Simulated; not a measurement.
## Surface energy of the (211) face of fcc Pt at several levels of theory

No measured value is used here.

```csv
level (code),value (J/m²)
PBE,1.69
PBEsol,2.09
r²SCAN,…
```

**Question.** Complete the blanks.

**Answer.** 
- r²SCAN, value (J/m²): 1.88

Density-functional levels without +SOC have no spin–orbit coupling. Computed faces are unreconstructed. Each level is taken at its own relaxed cell. The program's density-functional and Hartree–Fock values are scalar-relativistic unless marked +SOC, with PAW data made under PBE.
